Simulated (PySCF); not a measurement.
C3H8N2.
Structure used (GFN2-xTB), in Å, numbered top down from 1:
```
atom  x, y, z in Å
C1    -2.0245   -0.2818   -0.1631
C2    -1.0252    0.6724    0.4299
N3     0.2335    0.6540    0.2844
N4     0.8639   -0.3115   -0.3975
C5     2.1998    0.0060   -0.8352
H6    -1.9126   -1.2739    0.2776
H7    -1.8774   -0.3766   -1.2417
H8    -3.0365    0.0671    0.0184
H9    -1.3946    1.4644    1.0637
H10    0.3193   -0.8779   -1.0459
H11    2.6711    0.5989   -0.0547
H12    2.7582   -0.9192   -0.9756
H13    2.2204    0.5787   -1.7709
```

Lines to be assigned: C 1s: 290.52 (area 1), 290.80 (area 1), 291.50 (area 1) eV; N 1s: 405.19 (area 1), 405.72 (area 1) eV.

Method used: delta-SCF UKS SCAN, pcX-2 on the ionised atom, pcseg-1 elsewhere, spin-free X2C (PySCF 2.14.0). One conformer (not necessarily the lowest) at the GFN2-xTB geometry, without solvent, vibrations or thermal averaging.

(1) Order the carbon atoms by C 1s binding energy.

(2) Order the nitrogen atoms by N 1s binding energy.

## Answers

(1) 290.52 eV: C2 (C=N carbon); 290.80 eV: C1 (methyl carbon); 291.50 eV: C5 (N-methyl carbon). The listed C 1s values span 0.98 eV, from C2 (bonded to N (double bond), C and H) to C5 (bonded to N and 3 H). The widest gap between neighbouring values is 0.70 eV, between 290.80 and 291.50 eV. Summing the Pauling electronegativity differences to the bonded atoms, each weighted by its formal bond order, gives +0.63 for the lowest site and -0.56 for the highest; the largest sum, +0.63, belongs to C2, 0.98 eV below the top. The smallest sum, -1.05, belongs to C1, 0.28 eV above the lowest.

(2) 405.19 eV: N3 (C=N nitrogen); 405.72 eV: N4 (nitrogen bonded to C, N and H). The listed N 1s values span 0.53 eV, from N3 (bonded to N and C (double bond)) to N4 (bonded to N, C and H). Summing the Pauling electronegativity differences to the bonded atoms, each weighted by its formal bond order, gives -0.98 for the lowest site and -1.33 for the highest; the largest sum, -0.98, belongs to N3, 0.53 eV below the top. The smallest sum, -1.33, belongs to N4, 0.53 eV above the lowest.

Bonded neighbours of each site: C1: C and 3 H; C2: N (double bond), C and H; N3: N and C (double bond); N4: N, C and H; C5: N and 3 H.

Task: Which photon energy gives electrons from N 1s of N4 a kinetic energy of 50 eV, and what is their de Broglie wavelength?

Result: hν = 405.72 + 50 = 455.72 eV, recoil neglected; λ = 12.264 Å/√(E/eV) = 1.73 Å.

The PySCF run behind this (13 atoms in its input) took 76 s of wall time on one thread of Arm Neoverse N1, with a peak memory of 0.45 GiB. The host was shared with other jobs.
